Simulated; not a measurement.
Cubic perovskite KNbO3 (cubic high-temperature phase), treated with PBEsol (plane waves, PAW).

Run with plane-wave cutoff 560 eV, 6×6×6 k mesh, perturbation theory, no spin polarisation, scalar-relativistic PAW data made under PBE.

The cell has the measured lattice parameters. Conventional cell: a = 4.0200 Å, b = 4.0200 Å, c = 4.0200 Å, α = 90.00°, β = 90.00°, γ = 90.00°.

Harmonic phonon frequencies (cm⁻¹; i marks an imaginary mode; at Γ without the LO shift):

| q point | frequencies |
|---|---|
| Γ | 241i 241i 241i 0 0 0 172 172 172 247 247 247 461 461 461 |
| X | 190i 190i 136 136 151 151 175 238 270 320 320 422 422 444 764 |
| M | 143i 147 147 151 162 252 252 319 319 342 388 388 424 429 811 |

Imaginary modes appear, so the structure is dynamically unstable at this level.

Note: the run warned that the k mesh is coarse for the response to a field; the run finds an imaginary mode (241i cm⁻¹), so the cell is a saddle point at this level; the cell isn't this level's own, so it is under some stress, which shifts stiffness and frequencies.

The program is a code for electronic structure.
